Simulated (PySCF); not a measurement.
# CH2NP (SMILES NC#P): levels of theory compared

Wanted: a comparison of 4 runs (HF/ma-def2-SVP, CCD/def2-SVP, CISD/def2-mTZVPP) of CH2NP. Input form: a Python script.

The results are computed with PySCF 2.14.0.

## (1) Starting point

CH2NP: 5 atoms, total charge 0, spin state singlet. As SMILES, `NC#P`. Geometry: embedded from SMILES.

Bond lengths: N1–C2 1.400 Å, C2–P3 1.543 Å, N1–H4 1.044 Å, N1–H5 1.044 Å. Angles: N1–C2–P3 180.0°, C2–N1–H4 106.7°, C2–N1–H5 106.7°, H4–N1–H5 106.7°.

## (2) The energy at HF/ma-def2-SVP (run 1)

Contents of calc.py:

```python
from pyscf import gto
from rdkit import Chem
from rdkit.Chem import AllChem

rd = Chem.AddHs(Chem.MolFromSmiles('NC#P'))
AllChem.EmbedMolecule(rd, randomSeed=345)
AllChem.UFFOptimizeMolecule(rd)
xyz = rd.GetConformer().GetPositions()
geom = [(a.GetSymbol(), tuple(x)) for a, x in zip(rd.GetAtoms(), xyz)]
for s, x in geom:
    print('%-2s %12.6f %12.6f %12.6f' % (s, *x))

mol = gto.M(
    atom=geom,
    basis='ma-def2-svp',
    verbose=4,
    max_memory=1860,
)

mf = mol.RHF()
mf.kernel()

etot = mf.e_tot
print(f'total energy: {etot:.8f} hartree')
dip = mf.dip_moment()
pop, q = mf.mulliken_pop()
```

The run is started by

```
$ OMP_NUM_THREADS=1 python calc.py
```

Output:

```text
[17:45:59] UFFTYPER: Warning: hybridization set to SP3 for atom 2
[17:45:59] UFFTYPER: Warning: hybridization set to SP3 for atom 2
N     -0.710959     0.006545     0.320126
C      0.675875    -0.002284     0.125974
P      2.203604    -0.012009    -0.087678
H     -1.079999     0.841785    -0.186880
H     -1.088521    -0.834038    -0.171543

PySCF version 2.14.0

[... 63 lines left out ...]
converged SCF energy = -433.970987187565
total energy: -433.97098719 hartree
Dipole moment(X, Y, Z, Debye): -1.71861, -0.00540, -1.54533
[... 29 lines left out ...]
pop of  1 C 4px           0.00762
pop of  1 C 4py           0.06852
pop of  1 C 4pz           0.05141
pop of  1 C 3dxy          0.01292
pop of  1 C 3dyz          0.00014
pop of  1 C 3dz^2         0.00503
pop of  1 C 3dxz          0.01943
pop of  1 C 3dx2-y2       0.01225
pop of  2 P 1s            1.99940
pop of  2 P 2s            1.99149
pop of  2 P 3s            1.18227
pop of  2 P 4s            0.62839
pop of  2 P 5s            0.03220
pop of  2 P 2px           1.98039
pop of  2 P 2py           1.97696
pop of  2 P 2pz           1.97892
pop of  2 P 3px           0.53242
pop of  2 P 3py           0.37420
pop of  2 P 3pz           0.45818
pop of  2 P 4px           0.46255
pop of  2 P 4py           0.51231
pop of  2 P 4pz           0.65556
pop of  2 P 5px          -0.04015
pop of  2 P 5py           0.00459
pop of  2 P 5pz           0.02249
pop of  2 P 3dxy          0.04119
pop of  2 P 3dyz          0.00074
pop of  2 P 3dz^2         0.01116
pop of  2 P 3dxz          0.03389
pop of  2 P 3dx2-y2       0.03107
pop of  3 H 1s            0.66631
pop of  3 H 2s           -0.08865
pop of  4 H 1s            0.66631
pop of  4 H 2s           -0.08865
 ** Mulliken atomic charges  **
charge of    0N =     -0.81219
charge of    1C =     -0.16227
charge of    2P =      0.12978
charge of    3H =      0.42234
charge of    4H =      0.42234
```

Run time: 1.2 s. Hardware: 1 thread of Arm Neoverse V1, shared host; peak memory 0.18 GiB.

## (3) A single-point energy at CCD/def2-SVP (run 2)

Contents of job.py:

```python
# NC#P
from pyscf import gto
from pyscf.cc.ccd import CCD
from rdkit import Chem
from rdkit.Chem import AllChem

rd = Chem.AddHs(Chem.MolFromSmiles('NC#P'))
AllChem.EmbedMolecule(rd, randomSeed=257)
AllChem.UFFOptimizeMolecule(rd)
xyz = rd.GetConformer().GetPositions()
geom = [(a.GetSymbol(), tuple(x)) for a, x in zip(rd.GetAtoms(), xyz)]
for s, x in geom:
    print('%-2s %12.6f %12.6f %12.6f' % (s, *x))

mol = gto.Mole()
mol.atom = geom
mol.max_memory = 1860
mol.charge = 0
mol.basis = 'def2-svp'
mol.spin = 0
mol.verbose = 3
mol.build()

mf = mol.RHF()
mf.kernel()

mycc = CCD(mf, frozen=7)
mycc.kernel()
etot = mycc.e_tot
print('Final energy', etot)
mf.analyze()
```

The run is started by

```
$ OMP_NUM_THREADS=1 python job.py
```

Output:

```text
[17:45:37] UFFTYPER: Warning: hybridization set to SP3 for atom 2
[17:45:37] UFFTYPER: Warning: hybridization set to SP3 for atom 2
N     -0.708078     0.003603     0.326494
C      0.676967    -0.003957     0.119922
P      2.202728    -0.012286    -0.107411
H     -1.090530    -0.831624    -0.170497
H     -1.081087     0.844264    -0.168509
converged SCF energy = -433.977551518018
E(CCD) = -434.4075798308534  E_corr = -0.430028312835342
Final energy -434.4075798308534
**** MO energy ****
MO #1   energy= -79.8965241598713  occ= 2
MO #2   energy= -15.6133200528381  occ= 2
MO #3   energy= -11.3043301369398  occ= 2
MO #4   energy= -7.4705380250459   occ= 2
MO #5   energy= -5.36881438933299  occ= 2
MO #6   energy= -5.36722450851108  occ= 2
MO #7   energy= -5.36658105981143  occ= 2
MO #8   energy= -1.21229629921112  occ= 2
MO #9   energy= -0.927138686106044 occ= 2
MO #10  energy= -0.713013573131486 occ= 2
MO #11  energy= -0.687106406896599 occ= 2
MO #12  energy= -0.528775114176769 occ= 2
MO #13  energy= -0.479727173147451 occ= 2
MO #14  energy= -0.3678946603925   occ= 2
MO #15  energy= -0.334610207922001 occ= 2
MO #16  energy= 0.106610540125628  occ= 0
MO #17  energy= 0.127010113304447  occ= 0
MO #18  energy= 0.162402528578917  occ= 0
MO #19  energy= 0.234930203170237  occ= 0
MO #20  energy= 0.274397636395949  occ= 0
MO #21  energy= 0.340283644651496  occ= 0
MO #22  energy= 0.533103754992055  occ= 0
MO #23  energy= 0.61480829375832   occ= 0
MO #24  energy= 0.689635586913753  occ= 0
MO #25  energy= 0.721359722351978  occ= 0
MO #26  energy= 0.779945327045957  occ= 0
MO #27  energy= 0.799031707912291  occ= 0
MO #28  energy= 0.807261592055554  occ= 0
MO #29  energy= 0.807370354783159  occ= 0
MO #30  energy= 0.823964032610374  occ= 0
MO #31  energy= 0.828815312439915  occ= 0
MO #32  energy= 0.899517545709083  occ= 0
MO #33  energy= 0.905893861822203  occ= 0
MO #34  energy= 0.936509469618957  occ= 0
MO #35  energy= 0.98070438799235   occ= 0
MO #36  energy= 1.08333269642787   occ= 0
MO #37  energy= 1.10241603497301   occ= 0
MO #38  energy= 1.12023684716304   occ= 0
MO #39  energy= 1.33713818149042   occ= 0
MO #40  energy= 1.51642432341065   occ= 0
MO #41  energy= 1.55022849473999   occ= 0
MO #42  energy= 1.66258058289006   occ= 0
MO #43  energy= 1.90122020622906   occ= 0
MO #44  energy= 1.96972142186072   occ= 0
MO #45  energy= 1.99255718041567   occ= 0
MO #46  energy= 2.00735041587439   occ= 0
MO #47  energy= 2.1827127997267    occ= 0
MO #48  energy= 2.20181930948886   occ= 0
MO #49  energy= 2.36886163524853   occ= 0
MO #50  energy= 2.55154529520835   occ= 0
MO #51  energy= 2.78408537270396   occ= 0
MO #52  energy= 3.09640429114368   occ= 0
MO #53  energy= 3.10755532741362   occ= 0
MO #54  energy= 3.17538103422231   occ= 0
MO #55  energy= 3.61026140055703   occ= 0
MO #56  energy= 3.64687245385468   occ= 0
 ** Mulliken atomic charges  **
charge of    0N =     -0.38427
charge of    1C =     -0.12294
charge of    2P =      0.05316
charge of    3H =      0.22703
charge of    4H =      0.22703
Dipole moment(X, Y, Z, Debye): -1.89548,  0.01241, -1.45800
```

It took 2.3 s on 1 thread of Arm Neoverse V1, shared host; peak memory 0.21 GiB.

Run 3 isn't shown in full; the table further down has it.

## (4) Energy and forces at CISD/def2-mTZVPP (sfX2C) (run 4)

Contents of job.py:

```python
import pyscf.grad
from pyscf import gto, scf, ci
from rdkit import Chem
from rdkit.Chem import AllChem

rd = Chem.AddHs(Chem.MolFromSmiles('NC#P'))
AllChem.EmbedMolecule(rd, randomSeed=974)
AllChem.UFFOptimizeMolecule(rd)
xyz = rd.GetConformer().GetPositions()
geom = [(a.GetSymbol(), tuple(x)) for a, x in zip(rd.GetAtoms(), xyz)]
for s, x in geom:
    print('%-2s %12.6f %12.6f %12.6f' % (s, *x))

molecule = gto.Mole()
molecule.atom = geom
molecule.symmetry = True
molecule.max_memory = 1860
molecule.verbose = 4
molecule.spin = 0
molecule.basis = 'def2-mtzvpp'
molecule.build()

mf = scf.RHF(molecule)
mf = mf.x2c()
mf.kernel()

cisd = ci.CISD(mf)
cisd.kernel()
energy = cisd.e_tot
print('Final energy', energy)
grad = cisd.Gradients().kernel()
dip = mf.dip_moment()
pop, q = mf.mulliken_pop()
```

The run is started by

```
$ OMP_NUM_THREADS=1 python job.py
```

Output:

```text
[17:49:51] UFFTYPER: Warning: hybridization set to SP3 for atom 2
[17:49:51] UFFTYPER: Warning: hybridization set to SP3 for atom 2
N     -0.712573     0.011522     0.316374
C      0.674981    -0.017660     0.129499
P      2.203503    -0.049810    -0.076135
H     -1.102345    -0.809657    -0.198035
H     -1.063567     0.865604    -0.171702

PySCF version 2.14.0

[... 76 lines left out ...]
converged SCF energy = -434.965181672661
[... 10 lines left out ...]
Init t2, MP2 energy = -0.518135261307238
RCISD converged
[... 1 line left out ...]
Final energy -435.43197173989927
[... 3 lines left out ...]
--------- RCISD gradients for state 0 ----------
[... 7 lines left out ...]
Dipole moment(X, Y, Z, Debye): -1.86039,  0.06441, -1.35815
[... 47 lines left out ...]
pop of  2 P 4s            1.03456
pop of  2 P 5s            0.71374
pop of  2 P 2px           1.96171
pop of  2 P 2py           1.95670
pop of  2 P 2pz           1.95930
pop of  2 P 3px           0.26616
pop of  2 P 3py           0.18586
pop of  2 P 3pz           0.21855
pop of  2 P 4px           0.54638
pop of  2 P 4py           0.49846
pop of  2 P 4pz           0.60782
pop of  2 P 5px           0.19222
pop of  2 P 5py           0.27187
pop of  2 P 5pz           0.36223
pop of  2 P 3dxy          0.02346
pop of  2 P 3dyz          0.00043
pop of  2 P 3dz^2         0.00902
pop of  2 P 3dxz          0.01990
pop of  2 P 3dx2-y2       0.02640
pop of  2 P 4dxy          0.03127
pop of  2 P 4dyz          0.00043
pop of  2 P 4dz^2         0.00238
pop of  2 P 4dxz          0.02375
pop of  2 P 4dx2-y2       0.00386
pop of  3 H 1s            0.47883
pop of  3 H 2s            0.15456
pop of  3 H 2px           0.00544
pop of  3 H 2py           0.01323
pop of  3 H 2pz           0.00969
pop of  4 H 1s            0.47883
pop of  4 H 2s            0.15456
pop of  4 H 2px           0.00501
pop of  4 H 2py           0.01399
pop of  4 H 2pz           0.00935
 ** Mulliken atomic charges  **
charge of    0N =     -0.58851
charge of    1C =     -0.19214
charge of    2P =      0.10411
charge of    3H =      0.33826
charge of    4H =      0.33826
```

Wall time 23 s (1 thread of Arm Neoverse V1, shared host); peak memory 0.68 GiB.

## (5) All runs side by side

```csv
run,level,frozen core orbitals,Cartesian functions,diis space,energy (Eh),dipole moment (D) of the reference,HOMO energy (eV),LUMO energy (eV),wall time
1,HF/ma-def2-SVP,–,no,–,-433.970987,2.31,-9.29,1.43,1.2 s
2,CCD/def2-SVP,7,no,–,-434.407580,2.39,-9.11,2.90,2.3 s
3,CCD/def2-SVP (Cartesian functions),7,yes,6,-434.419891,2.38,-9.09,2.92,2.5 s
4,CISD/def2-mTZVPP (sfX2C),0,no,–,-435.431972,2.30,-9.15,2.55,23 s
```

## (6) Results

| quantity | value |
| --- | --- |
| run 4: total energy | -435.43197 Eh |
| run 4: dipole moment (Hartree–Fock density) | 2.30 D |
| run 4: HOMO energy (Hartree–Fock orbitals) | -9.15 eV |
| run 4: LUMO energy (Hartree–Fock orbitals) | 2.55 eV |
| run 4: HOMO–LUMO gap (Hartree–Fock orbitals) | 11.70 eV |
| run 4: correlation energy | -466.8 mEh |
| run 4: largest force on an atom | 2.169 eV/Å |

In words: All runs together took 29 s, the longest 23 s.
